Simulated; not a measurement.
Zinc-blende CdS (metastable phase), relaxed (plane waves) with several density functionals, some with a dispersion correction or nonlocal correlation. Each gives its own volume and its own bulk modulus:

```json
[
 {"level": "LDA", "V0 (Å³/atom)": "23.846", "bulk modulus (GPa)": "68.0", "ln V0": "3.1716", "ln B0": "4.2195"},
 {"level": "PBEsol-D3(BJ)", "V0 (Å³/atom)": "24.001", "bulk modulus (GPa)": "66.3", "ln V0": "3.1781", "ln B0": "4.1942"},
 {"level": "PBEsol", "V0 (Å³/atom)": "24.697", "bulk modulus (GPa)": "61.4", "ln V0": "3.2067", "ln B0": "4.1174"},
 {"level": "r²SCAN-D4", "V0 (Å³/atom)": "25.097", "bulk modulus (GPa)": "62.4", "ln V0": "3.2227", "ln B0": "4.1336"},
 {"level": "PBE", "V0 (Å³/atom)": "26.021", "bulk modulus (GPa)": "53.4", "ln V0": "3.2589", "ln B0": "3.9778"},
 {"level": "rVV10", "V0 (Å³/atom)": "26.115", "bulk modulus (GPa)": "55.3", "ln V0": "3.2625", "ln B0": "4.0128"}
]
```

**Question.** Fit a straight line to ln B0 against ln V0. What does it predict for r²SCAN, whose volume is 25.384 Å³/atom?

**Answer.** With x = ln V0 and y = ln B0: means 3.21675 and 4.10922; Σ(Δx Δy) = -0.0182, Σ(Δx²) = 0.00754, so the slope is -2.41. At x = 3.2341 the line gives y = 4.10922 + (-2.41) × (3.2341 − 3.21675) = 4.0674, or 58.4 GPa. The run with r²SCAN gives 60.5 GPa, +3.6 % from the line. The rows used scatter about it by up to 3.9 %, while the largest value lies 27 % above the smallest. For comparison, PBE's own equation of state has B′ = 4.6, the slope −d ln B/d ln V at a fixed functional.

The program's density-functional and Hartree–Fock values are scalar-relativistic unless marked +SOC, with PAW data made under PBE.

The program is a code for electronic structure.
